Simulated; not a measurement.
Relaxation of C3H5Cl2N (11 atoms, charge 0, multiplicity 1), to a largest force component of 0.015 eV/Å in at most 40 steps.

All numbers below come from RKS PBE/STO-3G.

```xyz
11
Properties=species:S:1:pos:R:3
C 0.760 -1.832 -0.125
N -0.380 -0.820 -0.247
C -0.045 0.386 0.052
C 1.260 0.830 0.485
Cl 1.212 1.483 2.103
Cl 1.948 1.983 -0.687
H 0.363 -2.775 -0.410
H 1.573 -1.524 -0.823
H 1.092 -1.832 0.932
H -0.817 1.234 -0.031
H 1.992 -0.078 0.471
```

Task: Where does it end, and by what steps?

Result: The forces met the threshold. Limits of this set-up: minimal basis. After 6 steps the energy has fallen by 0.748 eV; H11 moved furthest, 0.26 Å.

```json
{"step": "0", "energy less start (eV)": "0.0000", "largest force component (eV/Å)": "3.800", "accepted": "yes"}
{"step": "1", "energy less start (eV)": "-0.6754", "largest force component (eV/Å)": "1.183", "accepted": "yes"}
{"step": "2", "energy less start (eV)": "-0.7363", "largest force component (eV/Å)": "0.240", "accepted": "yes"}
{"step": "3", "energy less start (eV)": "-0.7398", "largest force component (eV/Å)": "0.308", "accepted": "yes"}
{"step": "4", "energy less start (eV)": "-0.7456", "largest force component (eV/Å)": "0.124", "accepted": "yes"}
{"step": "5", "energy less start (eV)": "-0.7480", "largest force component (eV/Å)": "0.040", "accepted": "yes"}
{"step": "6", "energy less start (eV)": "-0.7480", "largest force component (eV/Å)": "0.014", "accepted": "yes"}
```

```xyz
11
Properties=species:S:1:pos:R:3
C 0.703 -1.913 -0.157
N -0.405 -0.851 -0.271
C -0.036 0.383 0.041
C 1.343 0.911 0.500
Cl 1.195 1.636 2.205
Cl 1.962 2.168 -0.721
H 0.252 -2.884 -0.441
H 1.546 -1.697 -0.848
H 1.087 -1.990 0.883
H -0.817 1.173 -0.032
H 2.128 0.122 0.562
```

Run time: 20 s on 1 thread of Arm Neoverse V2, with other jobs on the host, peak memory 0.12 GiB.
